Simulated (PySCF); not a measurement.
Calculation: B3LYP-D3(BJ)/def2-TZVP (PySCF). All species are isolated molecules in the gas phase. B3LYP has the VWN-RPA correlation part, as in Gaussian. Delta-SCF ions had no search for a lower state. 

Reference species (SMILES): `CC` (neutral, multiplicity 1).

```yaml
vertical ionisation energy (Delta-SCF): 12.25 eV
HOMO: -9.41 eV
```

Changed species: `C(C)C#CC` (X = propynyl; the reference has X = H).

### Question
What does the change do to the vertical ionisation energy (Delta-SCF) and HOMO?

### Answer
the vertical ionisation energy (Delta-SCF) decreases by 2.93 eV, to 9.32 eV; the HOMO increases by 2.53 eV, to -6.88 eV.
